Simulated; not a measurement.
Breaking the S1–H2 bond and 1 like it together in H2S (SMILES S) (multiplicity 1 held, fragments rigid). Energies count from the point at 1.343 Å.
Geometry at that point (charge 0, multiplicity 1):
| atom | x (Å) | y (Å) | z (Å) |
|---|---|---|---|
| S | -0.0004 | 0.1031 | 0.0000 |
| H | -0.9673 | -0.8283 | 0.0000 |
| H | 0.9732 | -0.8214 | 0.0000 |

R- and RO- levels are restricted; in cc, def2 and unpolarised 6-31G sets they are followed outwards from rest. Unrestricted levels (U-) break spin symmetry where that is lower. Curves can end on different states.

Cores are frozen in the correlated methods.

Codes used: the program with Gaussian orbitals. Each number belongs to the level named beside it.

**Question.** One of these levels gives 6.419 eV for the energy at R = 4.296 Å. Which?
A. U-HF/6-31G
B. R-MP2/6-31G
C. U-MP2/6-31G
D. R-HF/6-31G

**Answer.** B, R-MP2/6-31G. The others give 15.079 (R-HF/6-31G), 4.327 (U-HF/6-31G), 5.432 (U-MP2/6-31G)

Doubts at one or more of the structures used: a restricted determinant that unrestricted orbitals would lower (R-HF/6-31G, R-MP2/6-31G); a spin-contaminated determinant (U-HF/6-31G, U-MP2/6-31G).
